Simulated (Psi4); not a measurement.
# C2H2O (ethynol): B3LYP/6-311+G(d,p) (sweep point 4)

What is the vertical ionisation energy of C2H2O (ethynol) at B3LYP/6-311+G** (sweep point 4)? 

The calculation is run with Psi4 1.11.

4 further runs of the same task are left out: 4 set aside as unsound or not needed.

### Step 1. The structure to begin with

C2H2O has 5 atoms, charge 0, and is taken as a singlet. SMILES: `C#CO`. Geometry: relaxed at PBE0-D4/def2-TZVP.

Bond lengths: C1–C2 1.198 Å, C2–O3 1.301 Å, C1–H4 1.062 Å, O3–H5 0.964 Å. Angles: C1–C2–O3 176.6°, C2–C1–H4 179.7°, C2–O3–H5 110.2°.

### Step 2. The energy at B3LYP/6-311+G(d,p) (sweep point 4)

File input.inp:

```
memory 1600 mb

molecule m {
  C     -1.027960     0.038650    -0.424070
  C      0.009820    -0.053000     0.166870
  O      1.097770    -0.176120     0.869910
  H     -1.945390     0.121870    -0.953240
  H      1.865760     0.068610     0.340550
  units angstrom
  symmetry c1
}

set basis 6-311+G**
set puream true
set scf_type pk
set dft_radial_points 50
set dft_spherical_points 194

E, wfn = energy("b3lyp", return_wfn=True)
print_variables()
```

Launch:

```
$ psi4 -i input.inp -o input.out -n 1
```

input.out:

```text
[...]
  Running in c1 symmetry.
[...]
  Nuclear repulsion =   58.459965976497507
[...]
  Multiplicity = 1
[...]
  Nalpha       = 11
  Nbeta        = 11
[...]
    Number of basis functions: 78
[...]
   @RKS iter   1:  -152.31624136907558   -2.83462e-01   9.86659e-03 DIIS/ADIIS
[...]
   @RKS iter   8:  -152.59249004480094   -4.47248e-08   5.96233e-07 DIIS
[...]
    Orbital Energies [Eh]
    ---------------------
    Doubly Occupied:
       1A    -19.206748     2A    -10.231737     3A    -10.163905
       4A     -1.119893     5A     -0.756508     6A     -0.638934
       7A     -0.523617     8A     -0.478380     9A     -0.438349
      10A     -0.282643    11A     -0.261695
[...]
  @RKS Final Energy:  -152.59249004480094
   => Energetics <=
    Nuclear Repulsion Energy =             58.4599659764975073
    One-Electron Energy =                -322.1851431774405228
    Two-Electron Energy =                 127.4271561972320654
    DFT Exchange-Correlation Energy =     -16.2944690410899860
    Empirical Dispersion Energy =           0.0000000000000000
    VV10 Nonlocal Energy =                  0.0000000000000000
    Total Energy =                       -152.5924900448009112
[...]
 Multipole Moments:
 ------------------------------------------------------------------------------------
     Multipole            Electronic (a.u.)      Nuclear  (a.u.)        Total (a.u.)
 ------------------------------------------------------------------------------------
 L = 1.  Multiply by 2.5417464519 to convert [e a0] to [Debye]
 Dipole X            :          0.8541948           -0.3047683            0.5494265
 Dipole Y            :         -0.1209932            0.3028848            0.1818916
 Dipole Z            :          0.6272854           -1.0270514           -0.3997660
 Magnitude           :                                                    0.7033967
[...]
```

It took 4.2 s on 1 thread of Intel Xeon at 2.70GHz, shared host; peak memory 0.36 GiB.

### Step 3. The doublet cation at the same level

File calc.inp:

```
memory 1600 MB

molecule m {
  1 2
  C     -1.027960     0.038650    -0.424070
  C      0.009820    -0.053000     0.166870
  O      1.097770    -0.176120     0.869910
  H     -1.945390     0.121870    -0.953240
  H      1.865760     0.068610     0.340550
  symmetry c1
}

set basis 6-311+G**
set reference uks
set puream true
set scf_type pk
set dft_radial_points 50
set dft_spherical_points 194
set maxiter 100

E = energy('b3lyp')
print_variables()
```

Launch:

```
$ psi4 -n 1 calc.inp calc.out
```

calc.out:

```text
[...]
  Running in c1 symmetry.
[...]
  Nuclear repulsion =   58.459965976497507
[...]
  Multiplicity = 2
[...]
  Nalpha       = 11
  Nbeta        = 10
[...]
    Number of basis functions: 78
[...]
   @UKS iter   1:  -152.10536347106270   -7.25844e-02   6.34930e-03 DIIS/ADIIS
[...]
   @UKS iter  10:  -152.22225302210649   -3.02473e-08   5.41060e-07 DIIS
[...]
   @S^2 Observed:                7.543299511E-01
[...]
    Orbital Energies [Eh]
    ---------------------
    Alpha Occupied:
       1A    -19.531176     2A    -10.577265     3A    -10.525491
       4A     -1.428444     5A     -1.111413     6A     -0.939981
       7A     -0.830004     8A     -0.774721     9A     -0.759057
      10A     -0.609333    11A     -0.601963
    Alpha Virtual:
      12A     -0.248338    13A     -0.246491    14A     -0.234535
      15A     -0.151462    16A     -0.132839    17A     -0.112675
      18A     -0.109321    19A     -0.089744    20A     -0.063004
      21A     -0.052111    22A     -0.013486    23A     -0.009021
      24A      0.028538    25A      0.058590    26A      0.068053
[...]
  @UKS Final Energy:  -152.22225302210649
   => Energetics <=
    Nuclear Repulsion Energy =             58.4599659764975073
    One-Electron Energy =                -315.2239183897876273
    Two-Electron Energy =                 120.5643912422623032
    DFT Exchange-Correlation Energy =     -16.0226918510786867
    Empirical Dispersion Energy =           0.0000000000000000
    VV10 Nonlocal Energy =                  0.0000000000000000
    Total Energy =                       -152.2222530221064858
[...]
 Multipole Moments:
 ------------------------------------------------------------------------------------
     Multipole            Electronic (a.u.)      Nuclear  (a.u.)        Total (a.u.)
 ------------------------------------------------------------------------------------
 L = 1.  Multiply by 2.5417464519 to convert [e a0] to [Debye]
 Dipole X            :          0.1820919           -0.3047683           -0.1226764
 Dipole Y            :         -0.0362899            0.3028848            0.2665949
 Dipole Z            :          0.1662112           -1.0270514           -0.8608402
 Magnitude           :                                                    0.9094879
[...]
```

Wall time 5.7 s (1 thread of Intel Xeon at 2.70GHz, shared host); peak memory 0.36 GiB.

### Step 4. Summary of results

Level: B3LYP/6-311+G** (sweep point 4).

| quantity | value |
| --- | --- |
| singlet C2H2O: total energy | -152.59249 Eh |
| singlet C2H2O: dipole moment | 1.79 D |
| singlet C2H2O: HOMO energy | -7.12 eV |
| singlet C2H2O: LUMO energy | -0.64 eV |
| singlet C2H2O: HOMO–LUMO gap | 6.48 eV |
| doublet cation: total energy | -152.22225 Eh |
| doublet cation: HOMO energy (highest over α and β) | -16.09 eV |
| doublet cation: LUMO energy (lowest over α and β) | -13.07 eV |
| doublet cation: ⟨S²⟩ | 0.754 |
| vertical ionisation energy (to the doublet cation) | 10.075 eV |

In words: The vertical ionisation energy comes to 10.07 eV (972 kJ/mol). −ε(HOMO) before ionisation, 7.12 eV, is 2.95 eV below this ionisation energy.
